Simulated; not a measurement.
Reaction: C2H8N2 (ethane-1,2-diamine, SMILES C(N)CN) → NH2 (SMILES [NH2], doublet) + C2H6N (SMILES C([CH2])N, doublet) (the C-N bond breaks)
Each species at its own B3LYP-D3(BJ)/def2-TZVP minimum, one conformer.

Property: bond dissociation energy (0 K, harmonic B3LYP-D3(BJ) zero-point energies), in kcal/mol. Radicals and triplets start from unrestricted determinants; spin-orbit coupling is neglected. CBS(X,Y): correlation extrapolated as X^-3, Hartree-Fock from the larger set. A bracket is a step between two methods taken in the basis named. Functionals run without relativity, which enters their misses. Double hybrids freeze cores in their MP2 part. '+ core + X2C': CCSD(T) terms for core correlation (cc-pwCVTZ) and scalar relativity (cc-pVTZ-DK).

CCSD(T)/CBS(cc-pVTZ,cc-pVQZ) + [CCSDT(Q) - CCSD(T)]/cc-pVDZ + core + X2C gives 84.2 kcal/mol.

### Question
How far off this value is PBE/def2-TZVPD, in which direction, and which of these levels come nearer: r2SCAN/def2-TZVPD, B3LYP/def2-TZVPD, PBE0/def2-TZVPD, wB97M-V/def2-TZVPD, B2PLYP/def2-TZVPD, CCSD(T)/CBS(cc-pVTZ,cc-pVQZ) + core + X2C?

### Answer
PBE gives 80.9 kcal/mol, 3.3 kcal/mol below it. Differences of the others: r2SCAN/def2-TZVPD -9.4; B3LYP/def2-TZVPD -8.2; PBE0/def2-TZVPD -4.1; wB97M-V/def2-TZVPD -0.1; B2PLYP/def2-TZVPD -4.6; CCSD(T)/CBS(cc-pVTZ,cc-pVQZ) + core + X2C 0.1 kcal/mol. Nearer than PBE: wB97M-V/def2-TZVPD, CCSD(T)/CBS(cc-pVTZ,cc-pVQZ) + core + X2C.
